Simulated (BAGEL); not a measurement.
# SClO2F (SMILES O=S(=O)(F)Cl) at HF/def2-SVP (density fitting with qzvpp-jkfit)

What is the energy change on altering one bond length of SClO2F at HF/def2-SVP (density fitting with qzvpp-jkfit)? 

Program for the calculation: BAGEL 1.2.2.

## (1) The molecule

SClO2F: 5 atoms, total charge 0, spin state singlet. As SMILES, `O=S(=O)(F)Cl`. Geometry: relaxed at GFN2-xTB.

Bond lengths: O1–S2 1.409 Å, S2–O3 1.410 Å, S2–F4 1.624 Å, S2–Cl5 2.019 Å. Angles: O1–S2–O3 122.9°, O1–S2–F4 106.9°, O1–S2–Cl5 109.9°, O3–S2–F4 106.9°, O3–S2–Cl5 109.8°, F4–S2–Cl5 97.1°.

## (2) The energy at HF/def2-SVP (density fitting with qzvpp-jkfit)

File input.json:

```json
{ "bagel" : [

{
  "title" : "molecule",
  "basis" : "svp",
  "df_basis" : "qzvpp-jkfit",
  "angstrom" : "true",
  "geometry" : [
    { "atom" : "O", "xyz" : [   -0.106320,   -0.174430,    1.511240 ] },
    { "atom" : "S", "xyz" : [    0.117000,   -0.138330,    0.120060 ] },
    { "atom" : "O", "xyz" : [    1.169750,   -0.836360,   -0.505500 ] },
    { "atom" : "F", "xyz" : [   -1.260200,   -0.622100,   -0.592560 ] },
    { "atom" : "Cl", "xyz" : [    0.079760,    1.771230,   -0.533250 ] }
  ]
},
{ "title" : "hf" },
{ "title" : "print", "file" : "orbitals.molden", "orbitals" : "true" }

]}
```

Command:

```console
$ BAGEL_NUM_THREADS=1 BAGEL input.json > input.out
```

The program printed:

```text
* using 1 threads per process

  ===============================================================
  ===============================================================

  *** Geometry ***

  { "atom" : "O", "xyz" : [     -0.200916,     -0.329625,      2.855830 ] },
  { "atom" : "S", "xyz" : [      0.221098,     -0.261406,      0.226881 ] },
  { "atom" : "O", "xyz" : [      2.210507,     -1.580491,     -0.955257 ] },
  { "atom" : "F", "xyz" : [     -2.381433,     -1.175599,     -1.119776 ] },
  { "atom" : "Cl", "xyz" : [      0.150725,      3.347140,     -1.007696 ] },

  Number of auxiliary basis functions:      487

  Since a DF basis is specified, we compute 2- and 3-index integrals:
    o Being stored without compression. Storage requirement is 0.024 GB

  Number of basis functions:       78
  Number of electrons      :       58

    * METHOD: MOLECULE                             0.21

  *** RHF ***

  === Nuclear Repulsion ===
   339.6406195015

      * DIIS with orbital gradients will be used.

  === RHF iteration (svp) ===
      0      -1105.23693368          0.02852137           0.08
      1      -1105.38637733          0.02223021           0.07
      2      -1105.58897404          0.00118449           0.07
      3      -1105.58993088          0.00058046           0.07
      4      -1105.59015192          0.00011773           0.07
      5      -1105.59016863          0.00003059           0.07
      6      -1105.59017010          0.00001019           0.07
      7      -1105.59017023          0.00000310           0.07
      8      -1105.59017024          0.00000189           0.07
      9      -1105.59017024          0.00000055           0.07
     10      -1105.59017024          0.00000023           0.07
     11      -1105.59017024          0.00000009           0.07
     12      -1105.59017024          0.00000002           0.07
     13      -1105.59017024          0.00000001           0.07
     14      -1105.59017024          0.00000000           0.07
    * SCF iteration converged.

    * Permanent dipole moment:
           (    0.115778,    -0.731548,     0.312409) a.u.

    * METHOD: HF                                   1.23

    * METHOD: PRINT                                0.02

  ===============================================================
```

It took 1.6 s on 1 thread of Arm Neoverse V1, shared host; peak memory 0.11 GiB.

## (3) The distorted shape, same level

File calc.json:

```json
{ "bagel": [

{
  "title": "molecule",
  "basis": "svp",
  "df_basis": "qzvpp-jkfit",
  "angstrom": true,
  "geometry": [
    { "atom": "O", "xyz": [       0.582248,       0.067444,       1.867533 ] },
    { "atom": "S", "xyz": [       0.805568,       0.103544,       0.476353 ] },
    { "atom": "O", "xyz": [       1.858318,      -0.594486,      -0.149207 ] },
    { "atom": "F", "xyz": [      -1.260200,      -0.622100,      -0.592560 ] },
    { "atom": "Cl", "xyz": [       0.768328,       2.013104,      -0.176957 ] }
  ]
},

{
  "title": "hf"
},

{
  "title": "print",
  "file": "orbitals.molden",
  "orbitals": true
}

]}
```

Command:

```console
$ BAGEL_NUM_THREADS=1 BAGEL calc.json > calc.out
```

The program printed:

```text
* using 1 threads per process

  ===============================================================
  ===============================================================

  *** Geometry ***

  { "atom" : "O", "xyz" : [      1.100289,      0.127451,      3.529126 ] },
  { "atom" : "S", "xyz" : [      1.522303,      0.195670,      0.900177 ] },
  { "atom" : "O", "xyz" : [      3.511712,     -1.123416,     -0.281960 ] },
  { "atom" : "F", "xyz" : [     -2.381433,     -1.175599,     -1.119776 ] },
  { "atom" : "Cl", "xyz" : [      1.451929,      3.804215,     -0.334400 ] },

  Number of auxiliary basis functions:      487

  Since a DF basis is specified, we compute 2- and 3-index integrals:
    o Being stored without compression. Storage requirement is 0.024 GB

  Number of basis functions:       78
  Number of electrons      :       58

    * METHOD: MOLECULE                             0.21

  *** RHF ***

  === Nuclear Repulsion ===
   311.6238537053

      * DIIS with orbital gradients will be used.

  === RHF iteration (svp) ===
      0      -1104.95448000          0.02968878           0.08
      1      -1104.87302524          0.03237161           0.07
      2      -1105.42302309          0.00436991           0.07
      3      -1105.43539288          0.00169412           0.07
      4      -1105.43746644          0.00032842           0.08
      5      -1105.43768849          0.00010283           0.08
      6      -1105.43770918          0.00004029           0.08
      7      -1105.43771299          0.00002010           0.07
      8      -1105.43771402          0.00001098           0.08
      9      -1105.43771413          0.00000605           0.07
     10      -1105.43771428          0.00000373           0.08
     11      -1105.43771432          0.00000193           0.07
     12      -1105.43771433          0.00000083           0.07
     13      -1105.43771434          0.00000039           0.07
     14      -1105.43771434          0.00000018           0.07
     15      -1105.43771434          0.00000010           0.08
     16      -1105.43771434          0.00000006           0.08
     17      -1105.43771434          0.00000003           0.07
     18      -1105.43771434          0.00000001           0.07
     19      -1105.43771434          0.00000001           0.08
    * SCF iteration converged.

    * Permanent dipole moment:
           (   -1.196043,    -1.392342,    -0.300042) a.u.

    * METHOD: HF                                   1.65

    * METHOD: PRINT                                0.02

  ===============================================================
```

It took 2 s on 1 thread of Arm Neoverse V1, shared host; peak memory 0.11 GiB.

## (4) Outcome

Level: HF/def2-SVP (density fitting with qzvpp-jkfit).

| quantity | value |
| --- | --- |
| first shape: total energy | -1105.59017 Eh |
| first shape: dipole moment | 2.04 D |
| first shape: HOMO energy | -14.14 eV |
| first shape: LUMO energy | 1.78 eV |
| first shape: HOMO–LUMO gap | 15.92 eV |
| distorted shape: total energy | -1105.43771 Eh |
| distorted shape: dipole moment | 4.73 D |
| distorted shape: HOMO energy | -12.92 eV |
| distorted shape: LUMO energy | -2.61 eV |
| distorted shape: HOMO–LUMO gap | 10.32 eV |
| energy change with the S2–F4 bond stretched from 1.624 to 2.436 Å | 4.149 eV |

In words: One bond (distorted shape) is far stretched, which a spin-restricted single reference describes badly; a broken-symmetry solution may lie lower. With the S2–F4 bond stretched from 1.624 to 2.436 Å the energy rises by 4.15 eV (400 kJ/mol). The first shape isn't relaxed at this level, so the change isn't measured from a minimum. A restricted reference can't describe the breaking bond well at this length.
